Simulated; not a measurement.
Program: an electronic-structure code. Geometries: PBE0-D4/def2-TZVP. ΔE: electronic, gas phase. CCSD(T)/CBS adds triple-zeta CCSD(T) − MP2 to the extrapolated MP2 energy (def2 sets, frozen cores). DFT in def2-TZVPP. B3LYP here is the variant with VWN-RPA as its local correlation; programs differ in this. Each species was taken in one conformer, which may not be the lowest.

Reaction (isomerisation): `CCC(CC)C(C)C` → `CC(C)C(C)C(C)C`

| level | ΔE (eV) |
| --- | --- |
| B3LYP-D4 | 0.02 |
| r2SCAN | 0.02 |
| MP2/def2-TZVPP | 0.01 |
| MP2/CBS(def2) | 0.01 |

Question: What does CCSD(T)/CBS give? (An estimate is asked.)

Answer: the program gave: +0.02 eV. The listed levels differ from it by 0.00, 0.00, -0.01, -0.01 eV.

Largest T1 diagnostic among the species: 0.009.

In def2-TZVPP, CCSD(T) changes the Hartree–Fock value by −0.04 eV (the triples alone add −0.01 eV) and MP2 changes it by −0.05 eV.

CCSD(T)/CBS has its own doubt, a few kJ/mol and more with outer-core shells, so smaller differences from it don't rank the levels.

Wall-clock times of runs on species here (26 atoms): PBE0-D4/def2-TZVPP single point (2 runs), 2.1 to 2.6 s each; CCSD(T)/def2-TZVPP single point (2 runs), 22 s each. They ran on one NVIDIA H100 GPU, with 6 threads (processor not recorded). Some GPUs were shared, so the times are rough. The program was a development build.
